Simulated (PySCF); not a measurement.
**SiH2F (SMILES F[SiH2]) at 3 levels**

Wanted: a comparison of 3 runs (U-r2SCAN/STO-3G, UCISD/STO-3G, UCCSD(T)/STO-3G) of SiH2F. 

Program for the calculation: PySCF 2.14.0.

8 further runs of the same task are left out: 8 set aside as unsound or not needed.

**1. The system as given**

SiH2F has 4 atoms, charge 0, and is taken as a doublet. As SMILES, `F[SiH2]`. The Si2–H3 distance was set to 2.606 Å, away from the relaxed value. At this shape a bond of the SMILES string is far longer than usual.

Bond lengths: F1–Si2 1.621 Å, Si2–H4 1.448 Å. Angles: F1–Si2–H4 104.7°.

**2. The energy at U-r2SCAN/STO-3G (run 1)**

Input file mol.xyz:

```xyz
4

F      2.083814    -0.107212    -0.413694
Si     0.756074    -1.019672    -0.235054
H     -1.219930     0.678520    -0.261640
H      1.014714    -1.815892     0.945836
```

Input file input.py:

```python
from pyscf import gto, dft

molecule = gto.M(
    atom='mol.xyz',
    max_memory=1860,
    spin=1,
    charge=0,
    basis='sto-3g',
    verbose=4,
)

ks = dft.UKS(molecule)
ks.xc = 'r2scan'
ks.grids.level = 5
ks.conv_tol = 1e-10
ks.kernel()
if not ks.converged:
    ks = ks.newton().run(ks.mo_coeff, ks.mo_occ)

e_final = ks.e_tot
print(f'total energy: {e_final:.8f} hartree')
```

The run is started by

```console
$ OMP_NUM_THREADS=1 python input.py
```

The log of the run:

```text
PySCF version 2.14.0

[... 56 lines left out ...]
WARN: HOMO -0.159799138357888 >= LUMO -0.159799138357889
[... 54 lines left out ...]
converged SCF energy = -385.494223257582  <S^2> = 0.83024403  2S+1 = 2.0786958
total energy: -385.49422326 hartree
```

Run time: 5.7 s. Hardware: 1 thread of Arm Neoverse V2, shared host; peak memory 0.2 GiB.

**3. A single-point energy at UCISD/STO-3G (run 2)**

Input file run.py:

```python
from pyscf import gto, scf, ci

system = gto.Mole()
system.atom = '''
F      3.937838    -0.202601    -0.781768
Si     1.428773    -1.926901    -0.444188
H     -2.305334     1.282217    -0.494428
H      1.917532    -3.431539     1.787371
'''
system.spin = 1
system.max_memory = 1860
system.basis = 'sto-3g'
system.unit = 'bohr'
system.verbose = 3
system.build()

mf = scf.UHF(system)
mf.conv_tol = 1e-10
mf.kernel()
if not mf.converged:
    mf = mf.newton().run(mf.mo_coeff, mf.mo_occ)

cisd = ci.CISD(mf, frozen=6)
cisd.kernel()
etot = cisd.e_tot
print('E(%s) = %.9f' % ('CISD', etot))
```

The run is started by

```console
$ OMP_NUM_THREADS=1 python run.py
```

The log of the run:

```text
converged SCF energy = -384.634370434509  <S^2> = 0.94588628  2S+1 = 2.1871317
E(UCISD) = -384.6988106280807  E_corr = -0.06444019357150194
E(CISD) = -384.698810628
```

Run time: 0.72 s. Hardware: 1 thread of Arm Neoverse V2, shared host; peak memory 0.099 GiB.

**4. A single-point energy at UCCSD(T)/STO-3G (run 3)**

Input file input.py:

```python
from pyscf import gto, scf, cc

mol = gto.M(
    atom='F 2.083814 -0.107212 -0.413694; Si 0.756074 -1.019672 -0.235054; H -1.219930 0.678520 -0.261640; H 1.014714 -1.815892 0.945836',
    basis='sto-3g',
    verbose=3,
    max_memory=1860,
    spin=1,
)

mf = scf.UHF(mol)
mf.conv_tol = 1e-10
mf.kernel()
if not mf.converged:
    mf = mf.newton().run(mf.mo_coeff, mf.mo_occ)

mycc = cc.CCSD(mf, frozen=6)
mycc.kernel()
e_t = mycc.ccsd_t()
e_tot = mycc.e_tot + e_t
print('E(%s) = %.9f' % ('CCSD(T)', e_tot))
```

The run is started by

```console
$ OMP_NUM_THREADS=1 python input.py
```

The log of the run:

```text
converged SCF energy = -384.634370429501  <S^2> = 0.94588646  2S+1 = 2.1871319
E(UCCSD) = -384.7005171238586  E_corr = -0.0661466943580999
UCCSD(T) correction = -0.00474762775812376
E(CCSD(T)) = -384.705264752
```

Wall time 0.78 s (1 thread of Arm Neoverse V2, shared host); peak memory 0.099 GiB.

**5. The series**

```csv
run,level,integration grid,frozen core orbitals,energy (Eh),dipole moment (D) of the reference,HOMO energy (eV),LUMO energy (eV),wall time
1,U-r2SCAN/STO-3G,5,–,-385.494223,0.90,-1.95,0.53,5.7 s
2,UCISD/STO-3G,–,6,-384.698811,0.72,-6.20,6.10,0.72 s
3,UCCSD(T)/STO-3G,–,6,-384.705265,0.72,-6.20,6.10,0.78 s
```

**6. What came out**

| quantity | value |
| --- | --- |
| run 3: total energy | -384.70526 Eh |
| run 3: dipole moment (Hartree–Fock density) | 0.72 D |
| run 3: HOMO energy (Hartree–Fock orbitals) (highest over α and β) | -6.20 eV |
| run 3: LUMO energy (Hartree–Fock orbitals) (lowest over α and β) | 6.10 eV |
| run 3: correlation energy (6 core orbitals frozen) | -70.9 mEh |
| run 3: (T) correction | -4.75 mEh |
| run 3: ⟨S²⟩ of the reference determinant | 0.946 |
| run 3: T1 diagnostic | 0.039 |

In words: In runs 1, 2, 3 the basis is minimal, so the values are rough. Spin contamination of the reference: run 3 ⟨S²⟩ = 0.95, run 2 ⟨S²⟩ = 0.95. All runs together took 7.2 s, the longest 5.7 s.
